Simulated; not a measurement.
Total energies of the cluster C₅ from the program at PBE-D4/def2-TZVP, gas phase (1 Eh = 27.2114 eV = 2625.5 kJ/mol). The reference geometry is relaxed at PBE-D4/def2-SVP.

```xyz
5

C    -0.001    0.000    0.000
C     0.856   -1.867    1.602
C    -0.855    1.868   -1.602
C    -0.427    0.929   -0.800
C     0.426   -0.930    0.799
```

```json
{"state": "charge 0 singlet", "geometry": "reference", "energy (Eh)": "-190.03888"}
{"state": "charge 1 doublet", "geometry": "reference", "energy (Eh)": "-189.63456"}
{"state": "charge 1 doublet", "geometry": "relaxed at PBE-D4/def2-SVP", "energy (Eh)": "-189.63651"}
{"state": "charge 0 triplet", "geometry": "relaxed at PBE-D4/def2-SVP", "energy (Eh)": "-189.96945"}
{"state": "charge 0 quintet", "geometry": "relaxed at PBE-D4/def2-SVP", "energy (Eh)": "-189.92115"}
{"state": "free C atom (triplet)", "geometry": "–", "energy (Eh)": "-37.79597"}
```

Question: Work out the vertical ionisation energy to the doublet.

Answer: E(charge 1 doublet) − E(charge 0 singlet) = -189.63456 − (-190.03888) = 0.40432 Eh = 11.00 eV. For comparison, −ε of the highest occupied level is 7.94 eV at this level, 3.06 eV less.

Question: How much does the charge 1 doublet relax, and what is the adiabatic ionisation energy?

Answer: Relaxation: -189.63456 − (-189.63651) = 0.00195 Eh = 0.05 eV. Adiabatic ionisation energy: 0.40237 Eh = 10.95 eV, without zero-point energy. 

Question: Which of the charge 0 states is lowest, and how far above it are the others?

Answer: The singlet. triplet: -189.96945 − (-190.03888) = 0.06943 Eh = 182.3 kJ/mol; quintet: -189.92115 − (-190.03888) = 0.11773 Eh = 309.1 kJ/mol.

Question: What is the binding energy per atom against free atoms?

Answer: Atoms: 5 × (-37.79597) = -188.97985 Eh. Binding: -188.97985 − (-190.03888) = 1.05903 Eh = 28.82 eV, or 5.76 eV for each of 5 atoms (no zero-point energy, no counterpoise term).

At PBE-D4/def2-TZVP the gap within one spin of the charge 1 doublet nearly closes, so an electron or hole may be smeared out by delocalisation error. At PBE-D4/def2-TZVP the gap within one spin of the relaxed charge 1 doublet nearly closes, so an electron or hole may be smeared out by delocalisation error. 

The structure comes from a short search, and lower isomers may exist.

Time and hardware: 5 timed runs behind this (PBE-D4/def2-TZVP single point; inputs of 5 atoms) needed 0.75 to 16 s of wall time each (median 3.6 s), on 4 threads of Arm Neoverse V2. Launch command: `dft run in.yaml --threads 4 --pin off --events-out ev --progress --plain --max-ram 3916MiB`. The hosts were shared with other jobs. The program was a development build.
